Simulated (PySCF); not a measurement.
PySCF input (MN15/def2-TZVPD):

```python
from pyscf import gto, scf, dft

mol = gto.M(
    atom='''
    N     0.67821943    0.21322225    0.19325834
    C    -0.46105180   -0.14494793   -0.13137652
    H    -0.64365366   -1.11460559   -0.61374944
    H    -1.33757157    0.49173741    0.04920014
    ''',
    basis='def2-tzvpd',
    charge=0,
    spin=1,
    verbose=4,
)

mf = dft.UKS(mol, xc='mn15').density_fit(auxbasis='def2-universal-jkfit')
mf.grids.level = 4
mf.conv_tol = 1e-9
mf.max_cycle = 100
mf.max_memory = 1500
mf.kernel()
if not mf.converged:
    mf = mf.newton()
    mf.kernel(mf.make_rdm1())
for _ in range(2):
    mo, _, stable, _ = mf.stability(return_status=True)
    if stable:
        break
    mf.kernel(mf.make_rdm1(mo, mf.mo_occ))
mf.analyze()
```

End of the output:

```
Extra cycle  E= -93.8979890270102  delta_E= -7.03e-12  |g|= 1.5e-06  |ddm|= 7.47e-06
converged SCF energy = -93.8979890270102  <S^2> = 0.76259157  2S+1 = 2.0125522
uhf_internal: lowest eigs of H = [0.26405375 0.28824036 0.31198876]
<class 'pyscf.df.df_jk.DFUKS'> wavefunction is stable in the internal stability analysis
**** SCF Summaries ****
Total Energy =                         -93.897989027010169
Nuclear Repulsion Energy =              27.654871998926584
One-electron Energy =                 -180.831264885778182
Two-electron Energy =                   59.278403859841440
Two-electron Coulomb Energy =           72.127744565064390
DFT Exchange-Correlation Energy =      -12.849340705222950
HOMO-LUMO gap [eV] =                     6.513988162775007
**** MO energy ****
                             alpha | beta                alpha | beta
MO #1   energy= -14.1364087698928  | -14.1248959624265  occ= 1 | 1
MO #2   energy= -10.0947208297508  | -10.0965993312712  occ= 1 | 1
MO #3   energy= -0.967054915348278 | -0.929482516930104 occ= 1 | 1
MO #4   energy= -0.650209441536685 | -0.634003688464976 occ= 1 | 1
MO #5   energy= -0.541075906413134 | -0.512576014460496 occ= 1 | 1
MO #6   energy= -0.43947250470692  | -0.408935172173312 occ= 1 | 1
MO #7   energy= -0.402323500115656 | -0.387674421953984 occ= 1 | 1
MO #8   energy= -0.303899197723666 | -0.0645145460933776 occ= 1 | 0
MO #9   energy= 0.00589481233917155 | 0.014421483805279  occ= 0 | 0
MO #10  energy= 0.0572599863284573 | 0.0617691377959808 occ= 0 | 0
MO #11  energy= 0.116791873039872  | 0.123286064934198  occ= 0 | 0
MO #12  energy= 0.118556792483974  | 0.128920655183648  occ= 0 | 0
MO #13  energy= 0.154923481534425  | 0.157735721998631  occ= 0 | 0
MO #14  energy= 0.199203465694705  | 0.197739047022383  occ= 0 | 0
MO #15  energy= 0.203905438071703  | 0.204406544659356  occ= 0 | 0
MO #16  energy= 0.209851444000913  | 0.213403773540983  occ= 0 | 0
MO #17  energy= 0.225380663581472  | 0.247773828209956  occ= 0 | 0
MO #18  energy= 0.266019315523223  | 0.266109006674489  occ= 0 | 0
MO #19  energy= 0.26766352232812   | 0.272968437548319  occ= 0 | 0
MO #20  energy= 0.304200879498041  | 0.316457268387881  occ= 0 | 0
MO #21  energy= 0.323861345186401  | 0.33115643970031   occ= 0 | 0
MO #22  energy= 0.343615282159472  | 0.350729146317583  occ= 0 | 0
MO #23  energy= 0.352304777842908  | 0.363279324484143  occ= 0 | 0
MO #24  energy= 0.352844375102326  | 0.366714483699883  occ= 0 | 0
MO #25  energy= 0.412257086884714  | 0.411106875542433  occ= 0 | 0
MO #26  energy= 0.414520465743389  | 0.414156978075113  occ= 0 | 0
MO #27  energy= 0.443600674450018  | 0.452937284144901  occ= 0 | 0
MO #28  energy= 0.472565231886271  | 0.467268708347192  occ= 0 | 0
MO #29  energy= 0.475002166609257  | 0.47553660045516   occ= 0 | 0
MO #30  energy= 0.47852604434294   | 0.47986845285341   occ= 0 | 0
MO #31  energy= 0.520744741229205  | 0.530520978387653  occ= 0 | 0
MO #32  energy= 0.553182379449924  | 0.567313101969968  occ= 0 | 0
MO #33  energy= 0.575781387410329  | 0.590010622688861  occ= 0 | 0
MO #34  energy= 0.683759295335062  | 0.690265746704094  occ= 0 | 0
MO #35  energy= 0.707359507881844  | 0.709293739295475  occ= 0 | 0
MO #36  energy= 0.712589019437945  | 0.724779675941061  occ= 0 | 0
MO #37  energy= 0.722700770872838  | 0.727690668499863  occ= 0 | 0
MO #38  energy= 0.724140051178025  | 0.73357928967662   occ= 0 | 0
MO #39  energy= 0.748270803159853  | 0.796435176870205  occ= 0 | 0
MO #40  energy= 0.803137304582147  | 0.799960616479697  occ= 0 | 0
MO #41  energy= 0.870775145416285  | 0.883923671649551  occ= 0 | 0
MO #42  energy= 0.958526930547894  | 0.955055971271801  occ= 0 | 0
MO #43  energy= 1.01106907156534   | 1.0112773185317    occ= 0 | 0
MO #44  energy= 1.06847131925308   | 1.07810196195346   occ= 0 | 0
MO #45  energy= 1.1809001303134    | 1.17782575575919   occ= 0 | 0
MO #46  energy= 1.35798151258433   | 1.41000020562966   occ= 0 | 0
MO #47  energy= 1.39329877416345   | 1.44088478198146   occ= 0 | 0
MO #48  energy= 1.47798717193807   | 1.48670492678606   occ= 0 | 0
MO #49  energy= 1.49196789722634   | 1.51778782663493   occ= 0 | 0
MO #50  energy= 1.58651226081416   | 1.58017991957663   occ= 0 | 0
MO #51  energy= 1.65050071544858   | 1.651263026975     occ= 0 | 0
MO #52  energy= 1.75104562674881   | 1.74636213512161   occ= 0 | 0
MO #53  energy= 1.76165477607117   | 1.76745145739289   occ= 0 | 0
MO #54  energy= 1.86118019728509   | 1.86203139564876   occ= 0 | 0
MO #55  energy= 1.93971838226687   | 1.93746751596047   occ= 0 | 0
MO #56  energy= 1.96265481862988   | 1.97743945095226   occ= 0 | 0
MO #57  energy= 2.03815724526768   | 2.07131168066094   occ= 0 | 0
MO #58  energy= 2.15637656126772   | 2.15960591861506   occ= 0 | 0
MO #59  energy= 2.3133937724548    | 2.35746293062664   occ= 0 | 0
MO #60  energy= 2.34767659297071   | 2.36880632199327   occ= 0 | 0
MO #61  energy= 2.38798364778832   | 2.405433733055     occ= 0 | 0
MO #62  energy= 2.44330798682522   | 2.46418255173252   occ= 0 | 0
MO #63  energy= 2.48619414952262   | 2.49915881725149   occ= 0 | 0
MO #64  energy= 2.63544199166068   | 2.64171582464106   occ= 0 | 0
MO #65  energy= 2.712183502209     | 2.78076649903011   occ= 0 | 0
MO #66  energy= 2.87897879300838   | 2.86315787991193   occ= 0 | 0
MO #67  energy= 2.94553748155083   | 2.9196619145806    occ= 0 | 0
MO #68  energy= 2.9546597290354    | 2.93218220418409   occ= 0 | 0
MO #69  energy= 2.9964625678882    | 2.97597855427808   occ= 0 | 0
MO #70  energy= 3.05047573752833   | 3.05046250296915   occ= 0 | 0
MO #71  energy= 3.12701296530235   | 3.11329578635269   occ= 0 | 0
MO #72  energy= 3.18070231027885   | 3.18113460259179   occ= 0 | 0
MO #73  energy= 3.2529156349455    | 3.22655717361823   occ= 0 | 0
MO #74  energy= 3.35124708663191   | 3.35111605956084   occ= 0 | 0
MO #75  energy= 3.53779294768547   | 3.52373953687984   occ= 0 | 0
MO #76  energy= 3.73478676853918   | 3.70850197052887   occ= 0 | 0
MO #77  energy= 3.75045972531734   | 3.82746562238711   occ= 0 | 0
MO #78  energy= 3.83709969174516   | 3.93469902534833   occ= 0 | 0
MO #79  energy= 4.05584986506598   | 4.07461503991941   occ= 0 | 0
MO #80  energy= 4.08323732505789   | 4.10827937879329   occ= 0 | 0
MO #81  energy= 4.28848388256394   | 4.31798129405528   occ= 0 | 0
MO #82  energy= 4.54254520052967   | 4.63513641437096   occ= 0 | 0
MO #83  energy= 4.59003849110209   | 4.65274240752947   occ= 0 | 0
MO #84  energy= 4.67921275399137   | 4.66313441212506   occ= 0 | 0
MO #85  energy= 4.71257963328569   | 4.71046013799949   occ= 0 | 0
MO #86  energy= 4.88824352903356   | 4.93863194628925   occ= 0 | 0
MO #87  energy= 5.17787989803857   | 5.12509134808497   occ= 0 | 0
MO #88  energy= 5.18458321243401   | 5.17059211928078   occ= 0 | 0
MO #89  energy= 5.21829672033174   | 5.20924287180535   occ= 0 | 0
MO #90  energy= 5.45893019542471   | 5.41734108305637   occ= 0 | 0
MO #91  energy= 21.727380744879    | 21.7159378461371   occ= 0 | 0
MO #92  energy= 30.7935734754095   | 30.840570228656    occ= 0 | 0

To work with the spin densities directly, `use mulliken_meta_spin()` only printing them here.

 ** Mulliken spin pop alpha/beta on meta-lowdin orthogonal AOs **
 ** Mulliken Spin Density (per AO)  **
spin_pop of  0 N 1s       -0.00001
spin_pop of  0 N 2s        0.01167
spin_pop of  0 N 3s       -0.00092
spin_pop of  0 N 4s       -0.00010
spin_pop of  0 N 5s        0.00002
spin_pop of  0 N 6s        0.00001
spin_pop of  0 N 2px       0.12718
[...]
```

It need not be the lowest isomer of its formula.
